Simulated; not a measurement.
Input (CCSD(T)/STO-3G):

Input:
```yaml
crystal:
  periodic: [false, false, false]
  atoms:
    - {symbol: C, position_ang: [-0.01016492, -0.27994848, 1.26025238]}
    - {symbol: N, position_ang: [0.02752705, 0.54107075, 0.00175175]}
    - {symbol: C, position_ang: [-0.01788448, -0.27138968, -1.26203737]}
    - {symbol: H, position_ang: [0.84891463, -0.94534137, 1.26048731]}
    - {symbol: H, position_ang: [0.02659022, 0.38821117, 2.11682979]}
    - {symbol: H, position_ang: [-0.93230591, -0.85474018, 1.26624623]}
    - {symbol: H, position_ang: [0.87379519, 1.11491211, 0.00110891]}
    - {symbol: H, position_ang: [0.84116373, -0.93674781, -1.27204628]}
    - {symbol: H, position_ang: [0.01364080, 0.40256842, -2.11426959]}
    - {symbol: H, position_ang: [-0.94005682, -0.84614662, -1.26628736]}
    - {symbol: H, position_ang: [-0.75613474, 1.19781794, 0.00637869]}
basis:
  gaussian:
    orbitals: STO-3G
total_charge: 1
magnetization: {spin_polarized: false}
correlation: {method: ccsd_t, electrons: outside_noble_gas}
```

Output:

```
Functional definition: HF
integrals: 0.00 GiB planned
322 factors; integrals over basis functions are off by at most 3.1e-5 eV
mean field: 0.05 GiB planned
mean field evaluation 1: about -3619.8692 eV, gradient 9.6e0 eV
mean field evaluation 2: about -3620.0625 eV, gradient 9.4e0 eV
mean field evaluation 4: about -3620.4319 eV, gradient 3.7e-1 eV
mean field evaluation 8: about -3620.4320 eV, gradient 1.6e-6 eV
mean field evaluation 16: about -3620.4320 eV, gradient 4.3e-7 eV
mean field -3620.43196287 eV, -133.0484206185 hartree, gradient 4.3e-7 eV, S^2 0.000000; 0 other end points of the search recorded, 0 dependent functions left out
3 core orbitals not correlated
reference -3620.43196287 eV, -133.0484206185 hartree; 10, 10 occupied and 10, 10 virtual orbitals, 322 factors
second order -4.44393458 eV of doubles, -0.00000000 eV of singles
coupled cluster: 0.05 GiB planned
cycle   1  -5.39399069 eV  change   -9.5e-1 eV  update   6.6e-2
cycle   2  -5.83198436 eV  change   -4.4e-1 eV  update   2.5e-2
cycle   3  -5.85643305 eV  change   -2.4e-2 eV  update   4.0e-3
cycle   4  -5.85906118 eV  change   -2.6e-3 eV  update   9.4e-4
cycle   5  -5.85897582 eV  change    8.5e-5 eV  update   2.1e-4
cycle   6  -5.85896121 eV  change    1.5e-5 eV  update   4.0e-5
cycle   7  -5.85897653 eV  change   -1.5e-5 eV  update   1.3e-5
perturbative correction -0.03276792 eV, -0.0012041987 hartree
Total energy: -3626.32370732 eV, -133.2649382334 hartree
```

It need not be the lowest isomer of its formula.
